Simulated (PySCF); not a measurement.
## Telling isomers of C$_{3}$H$_{8}$N$_{2}$ apart by NMR

Computational details: GFN2-xTB structure, GIAO PBE0/pcSseg-1 shieldings, spin–spin couplings from B3LYP/pcJ-1 (spin–dipole term left out of most H,H and C,H couplings), in PySCF (a single conformation, relativity neglected, gas phase, averaged over atoms made equivalent by symmetry, fast rotation or ring inversion).

Scale: TMS for $^{1}$H, $^{13}$C (reference shieldings calculated alike). Multiplet labels drop J under 1 Hz and among equivalent protons, and merge close values. Unscaled 3J(H,H) run several per cent high. Shifts are as computed. Against solution values, carbons near 30 ppm lie about +3 ppm off and those near 130 ppm about +5 ppm. Of 1211 compounds with measured shifts, 218 miss one by over three times the rms of a fit or turn the order of signals round; such compounds aren't used in these exercises. OH and NH positions are gas-phase values without hydrogen bonding to other molecules.

(1) Tabulate the signals of `CC(C)=NN`, `NNC1CC1`, `C/C=N\NC` and their relative energies.

(2) What is the quickest way to tell NNC1CC1 from C/C=N\NC?

(3) What is the quickest way to tell CC(C)=NN from NNC1CC1?

(4) What is the quickest way to tell CC(C)=NN from C/C=N\NC?

Answers

(1) 
```json
{"SMILES": "CC(C)=NN", "carbon types": "1×C 2×CH3", "δC": "138.4, 29.6, 13.8", "δH": "4.90 (br s, 2H), 1.97 (s, 3H), 1.64 (s, 3H)", "E rel. (kcal/mol)": "0.0"}
{"SMILES": "NNC1CC1", "carbon types": "1×CH 2×CH2", "δC": "40.7, 5.8", "δH": "2.72 (br s, 2H), 2.13 (tt, 1H), 1.26 (br s, 1H), 0.46 (m, 2H), 0.11 (m, 2H)", "E rel. (kcal/mol)": "23.2"}
{"SMILES": "C/C=N\\NC", "carbon types": "1×CH 2×CH3", "δC": "126.6, 41.1, 12.2", "δH": "6.22 (q, 1H), 4.43 (br s, 1H), 3.28 (s, 3H), 1.61 (d, 3H)", "E rel. (kcal/mol)": "8.1"}
```

Energies are electronic energies at PBE0/pcSseg-1 on these geometries, without zero-point or thermal terms, each for the one conformer computed, which needn't be the lowest.

(2) Count the carbon signals: 2 against 3. The first has a three-membered-ring carbon (CH) at 40.7 ppm, the second a C=N carbon (CH) at 126.6 ppm. In the proton spectra the most deshielded non-exchanging signals are 2.13 (tt, J = 7.8, 4.3 Hz, 1H) and 6.22 (q, J = 5.9 Hz, 1H).

(3) Count the carbon signals: 3 against 2. The first has a C=N carbon (C) at 138.4 ppm, the second a three-membered-ring carbon (CH) at 40.7 ppm.

(4) Both give the same number of carbon signals, but DEPT or the intensities differ. The first has a C=N carbon (C) at 138.4 ppm, the second a C=N carbon (CH) at 126.6 ppm. In the proton spectra the most deshielded non-exchanging signals are 1.97 (s, 3H) and 6.22 (q, J = 5.9 Hz, 1H).

Wall-clock times with 13 atoms in the input: PBE0/pcSseg-1 NMR shielding (3 runs), 7.6 to 37 s each; B3LYP/pcJ-1 indirect spin-spin coupling (3 runs), 23 to 66 s each. They ran on one thread of Arm Neoverse V2 (where recorded). This isn't a like-for-like benchmark. Some hosts were shared with other jobs, which can slow a run.
